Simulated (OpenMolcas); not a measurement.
**CH2N (SMILES [CH]=N): levels of theory compared**

Aim: a comparison of 6 runs (UHF/STO-3G, U-r2SCAN/STO-3G, UB3LYP/STO-3G, UM06-2X/STO-3G, ROMP2/STO-3G, ROCCSD(T)/STO-3G) of CH2N. 

The results are computed with OpenMolcas 26.06.

1 further run of the same task is left out (set aside as unsound or not needed).

### 1 Starting point

CH2N has 4 atoms, charge 0, and is taken as a doublet. SMILES: `[CH]=N`. The C1–H3 distance was set to 2.161 Å, away from the relaxed value. At this shape a bond of the SMILES string is far longer than usual.

Bond lengths: C1–N2 1.210 Å, N2–H4 1.023 Å. Angles: C1–N2–H4 130.6°.

### 2 A single-point energy at UHF/STO-3G (run 1)

Input file struct.xyz:

```xyz
4

C      0.911764     0.642479     0.161494
N      0.773834     1.481999    -0.698366
H     -0.141410    -1.107130     0.869550
H      0.035574     1.607049    -1.394746
```

Input file test.input:

```
&GATEWAY
  BASLIB=$CurrDir
  COORD=struct.xyz
  BASIS=STO-3G
  GROUP=NoSym

&SEWARD

&SCF
  UHF
  SPIN=2
  THRESHOLDS=1e-10 1e-07 1e-07 1e-05
  PRORBITALS=1 1
```

The basis set STO-3G is read from a file made from the Basis Set Exchange's data (not shown).

Launch:

```console
$ export MOLCAS_MEM=1860
$ pymolcas test.input > test.log
```

The program printed:

```text
--- Start Module: gateway ---
[...]
--- Stop Module: gateway /rc=_RC_ALL_IS_WELL_ ---
--- Start Module: seward ---
[...]
      Basis functions           12
--- Stop Module: seward /rc=_RC_ALL_IS_WELL_ ---
--- Start Module: scf ---
[...]
       Convergence after  22 Iterations
[...]
::    Total SCF energy                                -92.0890516659
[...]
      Total spin, S                                     0.5097381746
[...]
      Total electronic charge=   15.000000
      Total            charge=   -0.000000
[...]
      Dipole Moment (debye):
      Origin of the operator (angstrom)=    0.7734    1.0338   -0.2988
                   X= -1.3678E+00               Y=  3.7558E-01               Z= -1.4186E+00           Total=  2.0061E+00
      Quadrupole Moment (debye*angstrom):
[...]
--- Stop Module: scf /rc=_RC_ALL_IS_WELL_ ---
[...]
```

Wall time 1.7 s (1 thread of Arm Neoverse V2, shared host); peak memory 0.37 GiB.

### 3 The energy at U-r2SCAN/STO-3G (run 2)

struct.xyz is that of step 2.

Input file test.inp:

```
* CH2N Kohn-Sham DFT
>>> EXPORT MOLCAS_PRINT=2

&GATEWAY
 BasLib = $CurrDir
 Coord = struct.xyz
 Basis = STO-3G
 Group = NoSym

&SEWARD
 GridInput
 Grid=UltraFine
 End of Grid

&SCF
 UHF
 Spin = 2
 KSDFT = 2
 1.0 MGGA_X_R2SCAN
 1.0 MGGA_C_R2SCAN
 Thresholds = 1e-10 1e-07 1e-07 1e-05
 PrOrbitals = 1 1
```

The basis set STO-3G is read from a file made from the Basis Set Exchange's data (not shown).

Launch:

```console
$ export MOLCAS_MEM=1860
$ pymolcas test.inp > test.log
```

The program printed:

```text
--- Start Module: gateway ---
[...]
--- Stop Module: gateway /rc=_RC_ALL_IS_WELL_ ---
--- Start Module: seward ---
[...]
      Basis functions           12
--- Stop Module: seward /rc=_RC_ALL_IS_WELL_ ---
--- Start Module: scf ---
[...]
       Convergence after  16 Iterations
[...]
::    Total KS-DFT energy                             -92.5856703304
[...]
      Total spin, S                                     0.5072258173
[...]
      Total electronic charge=   15.000000
      Total            charge=   -0.000000
[...]
      Dipole Moment (debye):
      Origin of the operator (angstrom)=    0.7734    1.0338   -0.2988
                   X= -1.3584E+00               Y=  6.3380E-01               Z= -1.6422E+00           Total=  2.2235E+00
      Quadrupole Moment (debye*angstrom):
[...]
--- Stop Module: scf /rc=_RC_ALL_IS_WELL_ ---
[...]
```

Run time: 6.6 s. Hardware: 1 thread of Arm Neoverse V2, shared host; peak memory 0.37 GiB.

Runs 3 to 4 aren't shown in full; the table further down has their settings and results.

### 4 The energy at ROMP2/STO-3G (run 5)

struct.xyz is that of step 3.

Input file test.inp:

```
* CH2N ROMP2
>>> EXPORT MOLCAS_PRINT=2

&GATEWAY
 BasLib=$CurrDir
 Coord=struct.xyz
 Basis=STO-3G
 Group=NoSym

&SEWARD

&SCF
 UHF
 Spin=2
 Thresholds=1e-10 1e-07 1e-07 1e-05
 PrOrbitals=1 1

&RASSCF
 FileOrb=$Project.UnaOrb
 Spin=2
 Nactel=1 0 0
 Inactive=7
 Ras2=1
 OutOrbitals=Canonical
 OrbListing=Nothing

&CASPT2
 IPEA=0.0
 Frozen=2
```

The basis set STO-3G is read from a file made from the Basis Set Exchange's data (not shown).

Launch:

```console
$ export MOLCAS_MEM=1860
$ pymolcas test.inp > test.log
```

The program printed:

```text
--- Start Module: gateway ---
[...]
--- Stop Module: gateway /rc=_RC_ALL_IS_WELL_ ---
[...]
      Basis functions           12
[...]
       Convergence after  22 Iterations
[...]
::    Total SCF energy                                -92.0890516659
[...]
      Total spin, S                                     0.5097381746
[...]
--- Start Module: rasscf ---
[...]
      Number of active orbitals                  1
[...]
      Spin quantum number                      0.5
[...]
      Active orbitals                            1
[...]
      Number of CSFs                             1
[...]
      Number of root(s) required                 1
[...]
      Convergence after  8 iterations
[...]
      printout of CI-coefficients larger than  0.05 for root  1
      energy=     -92.088197
      conf/sym  1     Coeff  Weight
             1  u   1.00000 1.00000
      Natural orbitals and occupation numbers for root  1
      sym 1:   1.000000
      ************************************************************************************************************************
      *                                                    Final results                                                     *
[...]
::    RASSCF root number  1 Total energy:    -92.08819653
[...]
      Total electronic charge=   15.000000
      Total            charge=   -0.000000
[...]
      Dipole Moment (debye):
      Origin of the operator (angstrom)=    0.7734    1.0338   -0.2988
                   X= -1.3719E+00               Y=  3.9932E-01               Z= -1.4430E+00           Total=  2.0307E+00
      Quadrupole Moment (debye*angstrom):
[...]
--- Stop Module: rasscf /rc=_RC_ALL_IS_WELL_ ---
--- Start Module: caspt2 ---
[...]
 ###    WARNING: User changed nr of frozen orbitals.                         ###
 ###############################################################################
[...]
      E2 (Variational):          -0.1322356479
      Total energy:             -92.2204321812
[...]
      Reference weight:           0.93500
[...]
::    CASPT2 Root  1     Total energy:    -92.22043218
[...]
--- Stop Module: caspt2 /rc=_RC_ALL_IS_WELL_ ---
[...]
```

Run time: 2.3 s. Hardware: 1 thread of Arm Neoverse V2, shared host; peak memory 0.37 GiB.

### 5 The energy at ROCCSD(T)/STO-3G (run 6)

struct.xyz is that of step 4.

Input file test.input:

```
* CH2N CCSD(T)
>>> EXPORT MOLCAS_PRINT=2

&GATEWAY
  BasLib=$CurrDir
  Coord=struct.xyz
  Basis=STO-3G
  Group=NoSym

&SEWARD

&SCF
  UHF
  Spin=2
  Thresholds=1e-10 1e-07 1e-07 1e-05
  PrOrbitals=1 1

&RASSCF
  FileOrb=$Project.UnaOrb
  Spin=2
  Nactel=1 0 0
  Inactive=7
  Ras2=1
  OutOrbitals=Canonical
  OrbListing=Nothing

&MOTRA
  JobIph
  Frozen=2

&CCSDT
  CCT
  Triples=3
  Iterations=80
  Accuracy=1e-08
  Extrapolation=5 4
```

The basis set STO-3G is read from a file made from the Basis Set Exchange's data (not shown).

Launch:

```console
$ export MOLCAS_MEM=1860
$ pymolcas test.input > test.log
```

The program printed:

```text
--- Start Module: gateway ---
[...]
--- Stop Module: gateway /rc=_RC_ALL_IS_WELL_ ---
[...]
      Basis functions           12
[...]
       Convergence after  22 Iterations
[...]
::    Total SCF energy                                -92.0890516659
[...]
      Total spin, S                                     0.5097381746
[...]
      Number of active orbitals                  1
[...]
      Spin quantum number                      0.5
[...]
      Active orbitals                            1
[...]
      Number of CSFs                             1
[...]
      Number of root(s) required                 1
[...]
      Convergence after  8 iterations
[...]
      printout of CI-coefficients larger than  0.05 for root  1
      energy=     -92.088197
      conf/sym  1     Coeff  Weight
             1  u   1.00000 1.00000
      Natural orbitals and occupation numbers for root  1
      sym 1:   1.000000
      ************************************************************************************************************************
      *                                                    Final results                                                     *
[...]
::    RASSCF root number  1 Total energy:    -92.08819653
[...]
      Total electronic charge=   15.000000
      Total            charge=   -0.000000
[...]
      Dipole Moment (debye):
      Origin of the operator (angstrom)=    0.7734    1.0338   -0.2988
                   X= -1.3719E+00               Y=  3.9932E-01               Z= -1.4430E+00           Total=  2.0307E+00
      Quadrupole Moment (debye*angstrom):
[...]
--- Start Module: motra ---
[...]
      *** WARNING: Default frozen orbitals is overwritten by user input.
      *** Default values:   2
[...]
--- Stop Module: motra /rc=_RC_ALL_IS_WELL_ ---
--- Start Module: ccsdt ---
[...]
      Convergence after                    23  Iterations
      Total energy (diff) :     -92.23252503      -0.00000000
[...]
 METHOD                       : CCSD+T(CCSD)+<T3(1)WT1>+<T3(1)UT2> = CCSD(T)
[...]
       CCSD     =       -92.2325250272367
[...]
--- Stop Module: ccsdt /rc=_RC_ALL_IS_WELL_ ---
[...]
```

It took 2.4 s on 1 thread of Arm Neoverse V2, shared host; peak memory 0.37 GiB.

### 6 All runs side by side

```csv
run,level,integration grid,frozen core orbitals,energy (Eh),dipole moment (D),HOMO energy (eV),LUMO energy (eV),wall time
1,UHF/STO-3G,–,–,-92.089052,2.01,-9.98,6.66,1.7 s
2,U-r2SCAN/STO-3G,UltraFine,–,-92.585670,2.22,-3.90,0.39,6.6 s
3,UB3LYP/STO-3G,UltraFine,–,-92.622999,2.21,-4.71,0.93,5.4 s
4,UM06-2X/STO-3G,UltraFine,–,-92.615722,2.21,-6.47,2.47,6.3 s
5,ROMP2/STO-3G,–,2,-92.220432,–,–,–,2.3 s
6,ROCCSD(T)/STO-3G,–,2,-92.239507,–,–,–,2.4 s
```

### 7 Results

```
             quantity         value
  run 6: total energy  -92.23951 Eh
run 6: (T) correction     -6.98 mEh
```

What this shows: Over runs 1, 2, 3, 4 the dipole moment (its size) runs from 2.01 D (UHF/STO-3G) to 2.22 D (U-r2SCAN/STO-3G). Totals of different functionals can't be ranked against each other. In runs 1, 2, 3, 4, 5, 6 the basis is minimal, so the values are rough. All runs together took 25 s, the longest 6.6 s.
